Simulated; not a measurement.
The input, for the program:

```yaml
crystal:
  periodic: [false, false, false]
  atoms:
    - {symbol: Ga, position_ang: [0.000000, -0.181071, 1.254308]}
    - {symbol: P, position_ang: [0.000000, 1.130788, -0.824606]}
    - {symbol: S, position_ang: [0.000000, -0.690919, -1.833298]}
    - {symbol: H, position_ang: [0.000000, -0.243652, -3.103616]}
basis:
  gaussian: {orbitals: cc-pVDZ}
total_charge: 1
magnetization: {spin_polarized: false}
hamiltonian: {pseudopotentials: {relativity: none}}
correlation: {method: caspt2, electrons: outside_noble_gas, diis_vectors: 12}
```

```sh
$ dft run in.yaml --threads 1 --pin off --events-out ev --progress --plain --max-ram 2393MiB
```

Question: One thing in this input was set wrong on purpose, beside settings that are merely unusual. What is the gravest fault, and what does the program do?

Answer: A method name that the input doesn't accept. How the run ends: refused.
```
Error: YAML parse error: error: line 13 column 23: unknown variant `caspt2`, expected one of mp2, rpa, ccsd, ccsd_t, bccd, bccd_t, ccsdt, ccsdt_q, ccsdt_q_b, ccsdtq, fci, sc_nevpt2, fic_nevpt4_sd, fic_mrcisd_q, fic_mrcisd_q_relaxed
  --> <input>:13:23
   |
11 | magnetization: {spin_polarized: false}
12 | hamiltonian: {pseudopotentials: {relativity: none}}
13 | correlation: {method: caspt2, electrons: outside_noble_gas, diis_vectors: 12}
   |                       ^ unknown variant `caspt2`, expected one of mp2, rpa, ccsd, ccsd_t, bccd, bccd_t, ccsdt, ccsdt_q, ccsdt_q_b, ccsdtq, fci, sc_nevpt2, fic_nevpt4_sd, fic_mrcisd_q, fic_mrcisd_q_relaxed
```

Run time: the CCSD(T)/cc-pVDZ run behind this (4 atoms in its input) lasted 0.03 s of wall time on one thread of Arm Neoverse V1. The host was shared, and the program was a development build.
